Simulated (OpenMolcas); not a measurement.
**One shape, several levels: [NH2]− (SMILES [NH2-])**

Aim: a comparison of 3 runs (UPBE/6-31G, MP2/6-31G, ACPF/6-31G) of [NH2]−. 

Program for the calculation: OpenMolcas 26.06.

### 1 The structure to begin with

[NH2]−: 3 atoms, total charge -1, spin state singlet. As SMILES, `[NH2-]`. The N1–H3 distance was set to 1.798 Å, away from the relaxed value. At this shape a bond of the SMILES string is far longer than usual.

Bond lengths: N1–H2 1.027 Å.

### 2 The energy at UPBE/6-31G (run 1)

The input, calc.inp:

```
&GATEWAY
 BasLib = $CurrDir
 BasisSet
 N.6-31G....
 N1 0.949655 0.093415 0.538768 angstrom
 End of Basis
 BasisSet
 H.6-31G....
 H2 0.732955 1.097615 0.526068 angstrom
 H3 -0.467700 -0.598200 -0.324700 angstrom
 End of Basis

&SEWARD
 GridInput
 Grid=UltraFine
 End of Grid

&SCF
 UHF
 Charge = -1
 KSDFT = PBE
 Thresholds = 1e-10 1e-07 1e-07 1e-05
 Scramble = 0.25
 PrOrbitals = 1 1
```

The basis set 6-31G is read from a file made from the Basis Set Exchange's data (not shown).

Run with:

```
export MOLCAS_MEM=1860
pymolcas calc.inp > calc.log
```

Output:

```text
--- Start Module: gateway ---
[...]
--- Stop Module: gateway /rc=_RC_ALL_IS_WELL_ ---
--- Start Module: seward ---
[...]
      Basis functions           13
--- Stop Module: seward /rc=_RC_ALL_IS_WELL_ ---
--- Start Module: scf ---
[...]
       Convergence after  24 Iterations
[...]
::    Total KS-DFT energy                             -55.6676531976
[...]
      Total spin, S                                    -0.0000000000
[...]
      Total electronic charge=   10.000000
      Total            charge=   -1.000000
[...]
      Dipole Moment (debye):
      Origin of the operator (angstrom)=    0.8468    0.1131    0.4836
                   X=  9.4231E-01               Y=  1.8421E+00               Z=  7.2266E-01           Total=  2.1917E+00
      Center of Charge (angstrom)
[...]
--- Stop Module: scf /rc=_RC_ALL_IS_WELL_ ---
[...]
```

It took 5.4 s on 1 thread of Arm Neoverse V2, shared host; peak memory 0.37 GiB.

### 3 The energy at MP2/6-31G (run 2)

The input, calc.input:

```
* H2N MP2

&GATEWAY
 BasLib=$CurrDir
 BasisSet
 N.6-31G....
 N1 0.949655 0.093415 0.538768 angstrom
 End of Basis
 BasisSet
 H.6-31G....
 H2 0.732955 1.097615 0.526068 angstrom
 H3 -0.467700 -0.598200 -0.324700 angstrom
 End of Basis

&SEWARD

&SCF
 Charge=-1
 Thresholds=1e-10 1e-07 1e-07 1e-05
 PrOrbitals=1 1

&MBPT2
 Frozen=1
```

The basis set 6-31G is read from a file made from the Basis Set Exchange's data (not shown).

Run with:

```
export MOLCAS_MEM=1860
pymolcas calc.input > calc.log
```

Output:

```text
--- Start Module: gateway ---
[...]
--- Stop Module: gateway /rc=_RC_ALL_IS_WELL_ ---
[...]
      Basis functions           13
[...]
--- Start Module: scf ---
[...]
       Convergence after  17 Iterations
[...]
::    Total SCF energy                                -55.3627323226
[...]
      Total spin, S                                     0.0000000000
[...]
      Total electronic charge=   10.000000
      Total            charge=   -1.000000
[...]
      Dipole Moment (debye):
      Origin of the operator (angstrom)=    0.8468    0.1131    0.4836
                   X=  1.6963E+00               Y=  2.5983E+00               Z=  1.2237E+00           Total=  3.3355E+00
      Center of Charge (angstrom)
[...]
--- Stop Module: scf /rc=_RC_ALL_IS_WELL_ ---
--- Start Module: mbpt2 ---
[...]
WARNING!
Default frozen orbitals as non valence orbitals is overwritten by user input.
Default values:   1
[...]
       Reference weight ( Cref**2 )         =        0.94588
::    Total MBPT2 energy                              -55.4804748639
[...]
      Total MBPT2 calculations                           0.03      0.03
--- Stop Module: mbpt2 /rc=_RC_ALL_IS_WELL_ ---
[...]
```

Wall time 1.4 s (1 thread of Arm Neoverse V2, shared host); peak memory 0.37 GiB.

### 4 A single-point energy at ACPF/6-31G (run 3)

The input, calc.input:

```
&GATEWAY
 BasLib
 $CurrDir
 BasisSet
 N.6-31G....
 N1 0.949655 0.093415 0.538768 angstrom
 End of Basis
 BasisSet
 H.6-31G....
 H2 0.732955 1.097615 0.526068 angstrom
 H3 -0.467700 -0.598200 -0.324700 angstrom
 End of Basis

&SEWARD

&SCF
 Charge
 -1
 Thresholds
 1e-10 1e-07 1e-07 1e-05
 PrOrbitals
 1 1

&MOTRA
 Frozen
 1

&GUGA
 Electrons
 8
 Spin
 1
 Inactive
 4
 Active
 0
 CIAll
 1

&CPF
 ACPF
```

The basis set 6-31G is read from a file made from the Basis Set Exchange's data (not shown).

Run with:

```
export MOLCAS_MEM=1860
pymolcas calc.input > calc.log
```

Output:

```text
--- Start Module: gateway ---
[...]
--- Stop Module: gateway /rc=_RC_ALL_IS_WELL_ ---
[...]
      Basis functions           13
[...]
       Convergence after  17 Iterations
[...]
::    Total SCF energy                                -55.3627323226
[...]
      Total spin, S                                     0.0000000000
[...]
      *** WARNING: Default frozen orbitals is overwritten by user input.
      *** Default values:   1
[...]
--- Start Module: guga ---
[...]
--- Stop Module: guga /rc=_RC_ALL_IS_WELL_ ---
--- Start Module: cpf ---
[...]
      Active orbitals                            0       0
[...]
      Spin quantum number                      0.0
[...]
     FINAL ACPF ENERGY         -55.50818191
     FINAL CORRELATION ENERGY   -0.14544959  REFERENCE ENERGY     -55.36273232
[...]
      Title:  ACPF natural orbitals
[...]
      Total electronic charge=   10.000000
      Total            charge=   -1.000000
[...]
      Dipole Moment (debye):
      Origin of the operator (angstrom)=    0.8468    0.1131    0.4836
                   X=  1.9894E-01               Y=  1.5557E+00               Z=  2.7799E-01           Total=  1.5928E+00
      Quadrupole Moment (debye*angstrom):
[...]
--- Stop Module: cpf /rc=_RC_ALL_IS_WELL_ ---
[...]
```

Wall time 1.5 s (1 thread of Arm Neoverse V2, shared host); peak memory 0.37 GiB.

### 5 The series

| run | level | integration grid | scramble | energy (Eh) | HOMO energy (eV) | LUMO energy (eV) | HOMO–LUMO gap (eV) | wall time |
| --- | --- | --- | --- | --- | --- | --- | --- | --- |
| 1 | UPBE/6-31G | UltraFine | 0.25 | -55.667653 | 4.81 | 5.80 | 1.00 | 5.4 s |
| 2 | MP2/6-31G | – | – | -55.480475 | -1.72 | 11.07 | 12.79 | 1.4 s |
| 3 | ACPF/6-31G | – | – | -55.508182 | -1.72 | 11.07 | 12.79 | 1.5 s |

### 6 Summary of results

| quantity | value |
| --- | --- |
| run 3: total energy | -55.50818 Eh |
| run 3: HOMO energy (Hartree–Fock orbitals) | -1.72 eV |
| run 3: LUMO energy (Hartree–Fock orbitals) | 11.07 eV |
| run 3: HOMO–LUMO gap (to an unbound level, set by the basis) | 12.79 eV |
| run 3: correlation energy (1 core orbital frozen) | -145.4 mEh |

What this shows: In run 1 the HOMO lies above zero, so the outermost electron may be held by the basis alone. All runs together took 8.3 s, the longest 5.4 s.
